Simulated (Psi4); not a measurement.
**C4H6S (2,3-dihydrothiophene): MP2/def2-SVP**

Aim: the vertical singlet–triplet gap of C4H6S (2,3-dihydrothiophene) at MP2/def2-SVP, from 2 runs. Input form: a Python script.

The calculation is run with Psi4 1.11.

### 1 The structure to begin with

The species is C4H6S (11 atoms), typed as a singlet with charge 0. SMILES: `C1=CSCC1`. The shape is that of a PBE0-D4/def2-TZVP optimisation.

Bond lengths: C1–C2 1.329 Å, C2–S3 1.749 Å, S3–C4 1.823 Å, C1–C5 1.500 Å, C4–C5 1.528 Å, C1–H6 1.083 Å, C2–H7 1.082 Å, C4–H8 1.089 Å, C4–H9 1.092 Å, C5–H10 1.099 Å, C5–H11 1.093 Å. Some angles: C1–C2–S3 115.0°, C2–C1–C5 114.2°, C2–S3–C4 90.3°, S3–C4–C5 106.7°, C1–C5–C4 106.3°, C1–C2–H7 126.2°, S3–C2–H7 118.7°, C2–C1–H6 123.2°, C5–C1–H6 122.4°, S3–C4–H8 109.2°.

### 2 The energy at MP2/def2-SVP

The input, run.py:

```python
import psi4

psi4.set_memory('1600 MB')
psi4.set_num_threads(1)
psi4.set_output_file('c4h6s.out', False)

geom = psi4.geometry("""
0 1
C      0.53006818     1.99970819    -0.70694654
C      2.39371608     1.43430213     0.88004546
S      2.30678868    -1.63555796     2.10137545
C     -0.90385601    -2.03410120     0.91670614
C     -1.22643225    -0.15779213    -1.25326637
H      0.37265399     3.80930992    -1.64991988
H      3.93554363     2.66356897     1.42069610
H     -1.17786629    -3.99318027     0.34733166
H     -2.20039710    -1.60040905     2.46325800
H     -0.70751346    -1.02782204    -3.06570269
H     -3.19873941     0.43444804    -1.41502692
units au
symmetry c1
""")

psi4.set_options({
    'basis': 'def2-SVP',
    'puream': True,
    'e_convergence': 1e-09,
    'd_convergence': 1e-08,
    'scf_type': 'pk',
    'num_frozen_docc': 9,
    'mp2_type': 'conv',
})

e_tot = psi4.energy('mp2')
print(f'total energy {e_tot:.8f} hartree = {e_tot * 27.211386:.5f} eV')
```

On the command line:

```
$ python run.py
```

c4h6s.out:

```text
Psi4 1.11 release

   => Loading Basis Set <=

    Name: DEF2-SVP
    Role: ORBITAL
    Keyword: BASIS

         ---------------------------------------------------------
                                   SCF
                              RHF Reference
                        1 Threads,   1525 MiB Core
         ---------------------------------------------------------

  ==> Geometry <==

    Molecular point group: c1
    Full point group: C1

    Geometry (in Bohr), charge = 0, multiplicity = 1:

[... 90 lines left out ...]
   @RHF iter   3:  -552.22662309512430   -1.90844e-02   4.36846e-04 DIIS/ADIIS
[... 4 lines left out ...]
   @RHF iter   8:  -552.22885814050380   -4.24471e-07   1.58842e-06 DIIS
[... 4 lines left out ...]
   @RHF iter  13:  -552.22885818202735   -4.20641e-12   3.79455e-09 DIIS
[... 34 lines left out ...]
    One-Electron Energy =               -1190.8729285296278704
[... 18 lines left out ...]
 Dipole Z            :          2.7405534           -3.1138911           -0.3733377
[... 87 lines left out ...]
  LS_THC_WEIGHTS_TOLERANCE      => (empty)
[... 54 lines left out ...]
  R_CONVERGENCE                 => (empty)
[... 41 lines left out ...]
	Computing MP2 energy using SCF MOs (Canonical MP2)...
	==============================================================================
	Nuclear Repulsion Energy (a.u.)    :   218.16199580194231
	SCF Energy (a.u.)                  :  -552.22885818202735
	REF Energy (a.u.)                  :  -552.22885818202735
	Alpha-Alpha Contribution (a.u.)    :    -0.08231004693630
	Alpha-Beta Contribution (a.u.)     :    -0.50714746296295
	Beta-Beta Contribution (a.u.)      :    -0.08231004693630
	Scaled_SS Correlation Energy (a.u.):    -0.05487336462420
	Scaled_OS Correlation Energy (a.u.):    -0.60857695555554
	SCS-MP2 Total Energy (a.u.)        :  -552.89230850220713
	SOS-MP2 Total Energy (a.u.)        :  -552.83743513758293
	SCSN-MP2 Total Energy (a.u.)       :  -552.51858954724321
	SCS-MP2-VDW Total Energy (a.u.)    :  -552.96031698155628
	SOS-PI-MP2 Total Energy (a.u.)     :  -552.93886463017543
	MP2 Correlation Energy (a.u.)      :    -0.67176755683554
	MP2 Total Energy (a.u.)            :  -552.90062573886291
	==============================================================================

	total time  =          3 seconds =       0.05 minutes
```

Standard output:

```text
total energy -552.90062574 hartree = -15045.19235 eV
```

Run time: 11 s. Hardware: 1 thread of Intel Xeon Platinum 8259CL at 2.50GHz (Skylake/Cascade Lake), shared host; peak memory 0.67 GiB.

### 3 The triplet at the same level

The input, calc.py:

```python
import psi4

psi4.set_memory(1600000000)
psi4.set_num_threads(1)
psi4.core.set_output_file('output.dat', False)

m = psi4.geometry("""
0 3
C
C 1 1.329427
S 2 1.748948 1 115.02227
C 3 1.823207 2 90.28023 1 -12.53656
C 1 1.500343 2 114.2073 3 -2.99443
H 1 1.083022 2 123.16879 3 -178.15712
H 2 1.081987 1 126.2364 6 0.18227
H 4 1.08929 5 113.31554 1 -148.17598
H 4 1.092329 8 108.87988 5 123.89012
H 5 1.098748 1 109.40394 6 76.14089
H 5 1.093095 10 106.88239 1 122.49899
units angstrom
symmetry c1
""")

psi4.set_options({
    'basis': 'def2-SVP',
    'reference': 'uhf',
    'puream': True,
    'e_convergence': 1e-09,
    'd_convergence': 1e-08,
    'scf_type': 'pk',
    'num_frozen_docc': 9,
    'mp2_type': 'conv',
    'maxiter': 200,
})

e = psi4.energy("mp2", molecule=m)
print(f'total energy {e:.8f} hartree = {e * 27.211386:.5f} eV')
```

On the command line:

```
$ python calc.py
```

output.dat:

```text
=> Loading Basis Set <=

    Name: DEF2-SVP
    Role: ORBITAL
    Keyword: BASIS

         ---------------------------------------------------------
                                   SCF
                              UHF Reference
                        1 Threads,   1525 MiB Core
         ---------------------------------------------------------

  ==> Geometry <==

    Molecular point group: c1
    Full point group: C1

    Geometry (in Angstrom), charge = 0, multiplicity = 3:

[... 88 lines left out ...]
   @UHF iter   1:  -551.91185703090218    9.06587e-02   4.72067e-03 ADIIS/DIIS
[... 5 lines left out ...]
   @UHF iter   7:  -552.11285811169330   -2.26268e-03   9.14237e-05 DIIS
[... 5 lines left out ...]
   @UHF iter  13:  -552.11342944627859   -3.14660e-08   4.40213e-07 DIIS
[... 5 lines left out ...]
  Energy and wave function converged.
[... 48 lines left out ...]
    Final Occupation by Irrep:
[... 37 lines left out ...]
 Dipole X            :          0.3350972           -0.4174777           -0.0823806
[... 74 lines left out ...]
  E_CONVERGENCE                 => 1e-09           !
[... 69 lines left out ...]
  R_CONVERGENCE                 => (empty)
[... 35 lines left out ...]
	Computing MP2 energy using SCF MOs (Canonical MP2)...
	==============================================================================
	Nuclear Repulsion Energy (a.u.)    :   218.16198456686107
	SCF Energy (a.u.)                  :  -552.11342945221804
	REF Energy (a.u.)                  :  -552.11342945221804
	Alpha-Alpha Contribution (a.u.)    :    -0.08773825579980
	Alpha-Beta Contribution (a.u.)     :    -0.47626740824850
	Beta-Beta Contribution (a.u.)      :    -0.06900790932699
	Scaled_SS Correlation Energy (a.u.):    -0.05224872170893
	Scaled_OS Correlation Energy (a.u.):    -0.57152088989820
	SCS-MP2 Total Energy (a.u.)        :  -552.73719906382519
	SOS-MP2 Total Energy (a.u.)        :  -552.68495034211628
	SCSN-MP2 Total Energy (a.u.)       :  -552.38930270284129
	SCS-MP2-VDW Total Energy (a.u.)    :  -552.80142481733958
	SOS-PI-MP2 Total Energy (a.u.)     :  -552.78020382376599
	MP2 Correlation Energy (a.u.)      :    -0.63301357337529
	MP2 Total Energy (a.u.)            :  -552.74644302559329
	==============================================================================

	total time  =          4 seconds =       0.07 minutes
```

Standard output:

```text
total energy -552.74644303 hartree = -15040.99682 eV
```

Wall time 14 s (1 thread of Intel Xeon Platinum 8259CL at 2.50GHz (Skylake/Cascade Lake), shared host); peak memory 0.68 GiB.

### 4 Outcome

Level: MP2/def2-SVP, 9 core orbitals frozen.

| quantity | value |
| --- | --- |
| singlet: total energy | -552.90063 Eh |
| singlet: HOMO energy (Hartree–Fock orbitals) | -8.19 eV |
| singlet: LUMO energy (Hartree–Fock orbitals) | 4.40 eV |
| singlet: HOMO–LUMO gap (Hartree–Fock orbitals) | 12.59 eV |
| singlet: correlation energy (9 core orbitals frozen) | -671.8 mEh |
| triplet: total energy | -552.74644 Eh |
| triplet: HOMO energy (Hartree–Fock orbitals) (highest over α and β) | -5.83 eV |
| triplet: LUMO energy (Hartree–Fock orbitals) (lowest over α and β) | 1.35 eV |
| triplet: correlation energy (9 core orbitals frozen) | -633.0 mEh |
| triplet: ⟨S²⟩ | 2.027 |
| vertical energy of the triplet above the singlet | 4.196 eV |

In words: At this shape the triplet lies 4.20 eV (405 kJ/mol) above the singlet.
